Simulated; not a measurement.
Results of r²SCANh (PAW) for zinc-blende AlP.

Run with plane-wave cutoff 520 eV, 8×8×8 k mesh, Fermi–Dirac smearing 0.01 eV, scalar-relativistic PAW data made under PBE.

The cell is scaled about its equilibrium volume:

```csv
V (Å³/atom),P (GPa),direct gap at Γ (eV),smallest gap on the k mesh (eV)
19.446,5.29,4.943,2.304
19.957,2.49,4.696,2.354
20.565,-0.41,4.413,2.408
20.981,-2.15,4.226,2.442
21.493,-4.07,4.002,2.480
```

The fundamental gap (2.40 eV at the equilibrium volume, on the SCF mesh) lies elsewhere than Γ–Γ.
